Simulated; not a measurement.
Input for the program: R-B3LYP/def2-TZVPPD on CH5N (SMILES CN). Files ending in .json are basis or fitting sets from the Basis Set Exchange.

Input:
```yaml
crystal:
  periodic: [false, false, false]
  atoms:
    - {symbol: C, position_ang: [-0.83772371, 0.19052639, 3.14874290]}
    - {symbol: N, position_ang: [0.42222000, -0.37232230, 2.64466059]}
    - {symbol: H, position_ang: [-1.60569019, 0.06835000, 2.38621209]}
    - {symbol: H, position_ang: [-0.70263480, 1.25843687, 3.31447434]}
    - {symbol: H, position_ang: [-1.18093502, -0.27316117, 4.07713880]}
    - {symbol: H, position_ang: [0.33686052, -1.36270130, 2.44597559]}
    - {symbol: H, position_ang: [1.17776588, -0.25427296, 3.31011581]}
basis:
  gaussian:
    orbitals: def2-TZVPPD.json
hamiltonian:
  xc: {name: B3LYP}
scf: {lower_state_search: off}
```

Task: Give the final energy of this run.

Result: -95.9055 hartree.
